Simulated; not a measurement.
C2H2, SMILES `C#C` (charge 0, multiplicity 3).

Cartesian coordinates (Å):
SMILES: C#C
```xyz
4

C      0.5596     0.4612    -0.0705
C     -0.7319     0.1817     0.0096
H      1.3976    -0.0377     0.4220
H     -1.2254    -0.6052     0.5847
```
Charge 0, spin multiplicity 3.

Frozen-core energies in 6-31g from the program at a geometry from B3LYP-D3(BJ)/def2-TZVP; the HF reference has <S^2> = 2.00 and the T1 diagnostic is 0.014.

| level | energy (Ha) |
|---|---|
| HF | -76.69080 |
| MP2 | -76.82692 |
| CCSD | -76.85733 |
| CCSD(T) | -76.86254 |

### Question
Estimate the energies of CCSDT, CCSDT(Q) and CCSDTQ, and give each level's difference from CCSDTQ.

### Answer

```csv
level,energy (Ha),difference from CCSDTQ (mHa)
MP2,-76.82692,37.17
CCSD,-76.85733,6.76
CCSD(T),-76.86254,1.55
CCSDT,-76.86376,0.33
CCSDT(Q),-76.86417,-0.08
CCSDTQ,-76.86409,0.00
```
